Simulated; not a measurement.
## 1T (CdI2-type) PtS₂: smallest direct gap on the k points sampled by level of theory

No measured value is used here.

| level (code) | value (eV) | cell (Å³/atom) |
|---|---|---|
| LDA+SOC | 0.80 | 18.26 |
| PBEsol+SOC | 0.84 | 18.26 |
| rVV10 | 0.72 | 19.10 |
| r²SCAN+SOC | 1.43 | 20.44 |
| r²SCAN+rVV10 | 1.05 | 18.67 |
| r²SCANh | 1.60 | 18.26 |
| Hartree–Fock | 7.77 | 18.26 |

At these levels the smallest gap is indirect and lower: LDA+SOC 0.51, PBEsol+SOC 0.56, rVV10 0.47, r²SCAN+SOC 1.28, r²SCAN+rVV10 0.91, r²SCANh 1.18, Hartree–Fock 6.80 eV. Computed values are for a static lattice. Levels without +SOC have no spin–orbit coupling; where heavier elements are present it shifts gaps, mostly down, and can invert bands.  r²SCAN+SOC: for a layered or molecular solid the relaxed cell lies over 5 % above the published volume, where the minimum can be shallow. r²SCAN+SOC: the cell comes from a level without a dispersion term, which matters for the spacing of layers, chains or molecules. Values are at the level's own equilibrium cell; but LDA+SOC, PBEsol+SOC, r²SCANh and Hartree–Fock all share one published cell and the same atomic positions (relaxed with PBEsol), held fixed. Cutoffs and k meshes differ between the levels. The program's density-functional and Hartree–Fock values are scalar-relativistic unless marked +SOC, with PAW data made under PBE.

The program is a code for electronic structure.
